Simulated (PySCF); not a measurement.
Several species in one continuum solvent.

Computed with PySCF at PBE0/pcSseg-1, non-relativistic, each on one gas-phase PBE0-D3(BJ)/def2-SVP geometry that isn't relaxed in the solvent. The solvent is an IEF-PCM continuum (van der Waals radii × 1.2). Specific hydrogen bonds and non-electrostatic terms are outside this model. Spin–orbit coupling is left out although an atom past zinc is present.

**Question.** Order them by E(solvent) − E(gas) in chloroform (ε = 4.711), most negative first (kcal/mol).
A. 1,3-cyclopentadiene (`C1=CCC=C1`)
B. `[CH3:1][CH2:2][O:3][C:4]1=[CH:5][O:6][BH2-:7][O+:8]=[CH:9]1` with C1–C2–O3–C4 178°, C2–O3–C4–C5 164°, C4–C5–O6–B7 -14°, C5–O6–B7–O8 43°, O6–B7–O8–C9 -45°, O3–C4–C9–O8 -178°
C. `[CH3:1][O:2][B:3]([O:4][CH3:5])[O:6][Si:7]([CH3:8])([CH3:9])[CH3:10]` with C1–O2–B3–O4 178°, O2–B3–O4–C5 0°, O2–B3–O6–Si7 178°
D. `[CH3:1][C:2](=[O:3])[C@@H:4]1[CH2:5][CH2:6][O:7][BH:8][O:9]1` with C1–C2–C4–C5 148°, C2–C4–C5–C6 -76°, C4–C5–C6–O7 -51°, C5–C6–O7–B8 27°, C6–O7–B8–O9 1°
E. `CC1=C[O][GaH2-][O+]=C1`

**Answer.** B (-5.7), D (-4.9), E (-3.3), C (-2.6), A (-1.7).

| SMILES | charge | ΔE (kcal/mol) | polarisation term (kcal/mol) | HOMO shift (eV) | dipole gas (D) | dipole solvent (D) | atoms |
| --- | --- | --- | --- | --- | --- | --- | --- |
| CCOC1=CO[BH2-][O+]=C1 | 0 | -5.7 | -6.5 | +0.03 | 5.46 | 6.41 | 18 |
| CC(=O)[C@@H]1CCOBO1 | 0 | -4.9 | -5.4 | +0.04 | 0.89 | 1.08 | 18 |
| CC1=C[O][GaH2-][O+]=C1 | 0 | -3.3 | -3.6 | +0.13 | 3.45 | 4.13 | 14 |
| COB(OC)O[Si](C)(C)C | 0 | -2.6 | -2.7 | -0.03 | 0.17 | 0.20 | 25 |
| C1=CCC=C1 | 0 | -1.7 | -1.9 | -0.04 | 0.55 | 0.74 | 11 |

The polarisation term is half the interaction of the solute with the induced surface charges.

Time and hardware: 10 timed runs behind this (PBE0/pcSseg-1 NMR shielding; inputs of 11 to 25 atoms) took 7.7 s to 3.4 min of wall time each (median 62 s), on one thread of Arm Neoverse N1 or Intel Xeon at 2.5 GHz (where recorded). Some hosts were shared with other jobs.
